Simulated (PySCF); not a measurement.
Level of theory: B3LYP-D3(BJ)/def2-TZVP (PySCF 2.14.0). Gas-phase values, no solvent. B3LYP has the VWN-RPA correlation part, as in Gaussian. 

Reference species (SMILES): `C#N` (neutral, multiplicity 1).

- HOMO–LUMO gap: 10.15 eV
- LUMO: -0.02 eV

Changed species: `N#CCC#N` (X = cyanomethyl; the reference has X = H).

Problem. Give the shifts of the HOMO–LUMO gap and LUMO.

Solution. the HOMO–LUMO gap falls by 1.04 eV, to 9.11 eV; the LUMO falls by 0.72 eV, to -0.74 eV.
